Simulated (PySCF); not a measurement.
# One shape, several levels: singlet [C3H3]−

Wanted: a comparison of 6 runs (B3LYP/def2-SVPD, BLYP/def2-SVPD, CAM-B3LYP/def2-SVPD, revPBE/def2-SVPD, wB97M-V/def2-SVPD, SCS-MP2/def2-SVPD) of singlet [C3H3]−. Input form: a Python script.

Program for the calculation: PySCF 2.14.0.

1 further run of the same task is left out (set aside as unsound or not needed).

## (1) The structure to begin with

[C3H3]− has 6 atoms, charge -1, and is taken as a singlet. As SMILES of the parent species, `[CH]1C=C1`. Geometry: relaxed at GFN2-xTB. That shape belongs to the parent species and isn't relaxed for this state.

Bond lengths: C1–C2 1.466 Å, C1–C3 1.467 Å, C2–C3 1.322 Å, C1–H4 1.078 Å, C2–H5 1.063 Å, C3–H6 1.063 Å. Angles: C1–C2–C3 63.2°, C2–C1–C3 53.6°, C1–C3–C2 63.2°, C1–C2–H5 148.2°, C3–C2–H5 148.5°, C2–C1–H4 128.1°, C3–C1–H4 128.1°, C1–C3–H6 148.2°, C2–C3–H6 148.5°.

## (2) A single-point energy at B3LYP/def2-SVPD (run 1)

run.py

```python
from pyscf import gto, dft

mol = gto.M(
    atom='''
C   -0.676090  -0.526070  -0.395270
C    0.579870   0.227280  -0.456390
C    0.160520  -0.133930   0.743790
H   -1.668900  -0.184210  -0.639310
H    1.299980   0.737030  -1.049980
H    0.304610  -0.120110   1.797160
''',
    verbose=4,
    max_memory=1860,
    charge=-1,
    basis='def2-svpd',
)

mf = dft.RKS(mol, xc='b3lyp')
mf.conv_tol = 1e-10
mf.grids.level = 5
mf.kernel()
if not mf.converged:
    mf = mf.newton().run(mf.mo_coeff, mf.mo_occ)

etot = mf.e_tot
print('E = %.10f Eh' % etot)
```

Command:

```sh
$ OMP_NUM_THREADS=1 python run.py
```

Standard output:

```text
PySCF version 2.14.0

[... 80 lines left out ...]
converged SCF energy = -115.827271437631
E = -115.8272714376 Eh
```

Wall time 14 s (1 thread of Arm Neoverse V2, shared host); peak memory 0.4 GiB.

## (3) The energy at BLYP/def2-SVPD (run 2)

job.py

```python
from pyscf import gto, dft

mol = gto.M(
    atom='''
C     -0.676090    -0.526070    -0.395270
C      0.579870     0.227280    -0.456390
C      0.160520    -0.133930     0.743790
H     -1.668900    -0.184210    -0.639310
H      1.299980     0.737030    -1.049980
H      0.304610    -0.120110     1.797160
''',
    charge=-1,
    spin=0,
    verbose=3,
    max_memory=1860,
    basis='def2-svpd',
)

calc0 = dft.RKS(mol, xc='blyp')
calc0.grids.level = 5
calc0.conv_tol = 1e-10
calc0.kernel()
if not calc0.converged:
    calc0 = calc0.newton().run(calc0.mo_coeff, calc0.mo_occ)

energy = calc0.e_tot
print(f'total energy: {energy:.8f} hartree')
```

Command:

```sh
$ OMP_NUM_THREADS=1 python job.py
```

Standard output:

```text
converged SCF energy = -115.770464487266
total energy: -115.77046449 hartree
```

Run time: 14 s. Hardware: 1 thread of Arm Neoverse V2, shared host; peak memory 0.4 GiB.

Runs 3 to 4 aren't shown in full; the table further down has their settings and results.

## (4) The energy at wB97M-V/def2-SVPD (run 5)

calc.py

```python
from pyscf import gto, dft

mol = gto.M(
    atom=[
    ('C', (-0.676090, -0.526070, -0.395270)),
    ('C', (0.579870, 0.227280, -0.456390)),
    ('C', (0.160520, -0.133930, 0.743790)),
    ('H', (-1.668900, -0.184210, -0.639310)),
    ('H', (1.299980, 0.737030, -1.049980)),
    ('H', (0.304610, -0.120110, 1.797160)),
],
    spin=0,
    max_memory=1860,
    verbose=3,
    basis='def2-svpd',
    charge=-1,
)

calc0 = dft.RKS(mol)
calc0.xc = 'wb97m-v'
calc0.nlcgrids.level = 1
calc0.grids.level = 5
calc0.conv_tol = 1e-10
calc0.kernel()
if not calc0.converged:
    calc0 = calc0.newton().run(calc0.mo_coeff, calc0.mo_occ)

e_final = calc0.e_tot
print('E(%s) = %.9f' % ('WB97M-V', e_final))
```

Command:

```sh
$ OMP_NUM_THREADS=1 python calc.py
```

Standard output:

```text
converged SCF energy = -115.766476657075
E(WB97M-V) = -115.766476657
```

Wall time 63 s (1 thread of Arm Neoverse V2, shared host); peak memory 0.45 GiB.

## (5) The energy at SCS-MP2/def2-SVPD (run 6)

run.py

```python
from pyscf import gto, scf, mp

molecule = gto.Mole()
molecule.atom = '''
C   -0.676090  -0.526070  -0.395270
C    0.579870   0.227280  -0.456390
C    0.160520  -0.133930   0.743790
H   -1.668900  -0.184210  -0.639310
H    1.299980   0.737030  -1.049980
H    0.304610  -0.120110   1.797160
'''
molecule.basis = 'def2-svpd'
molecule.charge = -1
molecule.verbose = 4
molecule.max_memory = 1860
molecule.build()

mf = scf.RHF(molecule)
mf.conv_tol = 1e-10
mf.kernel()
if not mf.converged:
    mf = mf.newton().run(mf.mo_coeff, mf.mo_occ)

pt = mp.MP2(mf, frozen=3).run()
e_tot = mf.e_tot + 1.2 * pt.e_corr_os + pt.e_corr_ss / 3
print('E(%s) = %.9f' % ('SCS-MP2', e_tot))
```

Command:

```sh
$ OMP_NUM_THREADS=1 python run.py
```

Standard output:

```text
PySCF version 2.14.0

[... 68 lines left out ...]
converged SCF energy = -115.013409418997
[... 1 line left out ...]
******** <class 'pyscf.mp.mp2.RMP2'> ********
nocc = 8, nmo = 81
frozen orbitals 3
E(RMP2) = -115.44372818947  E_corr = -0.430318770472179
E(SCS-RMP2) = -115.436051173763  E_corr = -0.422641754765302
E_corr(same-spin) = -0.108162426693822
E_corr(oppo-spin) = -0.322156343778357
E(SCS-MP2) = -115.436051174
```

It took 1.5 s on 1 thread of Arm Neoverse V2, shared host; peak memory 0.18 GiB.

## (6) The series

| run | level | nlc grid | integration grid | energy (Eh) | HOMO energy (eV) | LUMO energy (eV) | HOMO–LUMO gap (eV) | wall time |
| --- | --- | --- | --- | --- | --- | --- | --- | --- |
| 1 | B3LYP/def2-SVPD | – | 5 | -115.827271 | 3.55 | 5.11 | 1.56 | 14 s |
| 2 | BLYP/def2-SVPD | – | 5 | -115.770464 | 4.36 | 4.63 | 0.27 | 14 s |
| 3 | CAM-B3LYP/def2-SVPD | – | 5 | -115.752219 | 2.16 | 5.94 | 3.78 | 20 s |
| 4 | revPBE/def2-SVPD | – | 5 | -115.797717 | 4.35 | 4.62 | 0.27 | 14 s |
| 5 | wB97M-V/def2-SVPD | 1 | 5 | -115.766477 | 1.26 | 6.17 | 4.92 | 63 s |
| 6 | SCS-MP2/def2-SVPD | – | – | -115.436051 | 1.23 | 7.03 | 5.79 | 1.5 s |

## (7) What came out

| quantity | value |
| --- | --- |
| run 6: total energy | -115.43605 Eh |
| run 6: HOMO energy (Hartree–Fock orbitals) | 1.23 eV |
| run 6: LUMO energy (Hartree–Fock orbitals) | 7.03 eV |
| run 6: HOMO–LUMO gap (to an unbound level, set by the basis) | 5.79 eV |
| run 6: correlation energy (3 core orbitals frozen) | -422.6 mEh |

**Reading.** Over runs 1, 2, 3, 4, 5 the HOMO–LUMO gap runs from 0.27 eV (BLYP/def2-SVPD) to 4.92 eV (wB97M-V/def2-SVPD). The empty levels of an anion lie above zero and hang on the basis. Totals of different functionals can't be ranked against each other. In runs 1, 2, 3, 4, 5, 6 the HOMO lies above zero, so the outermost electron may be held by the basis alone. All runs together took 2.1 min, the longest 63 s.
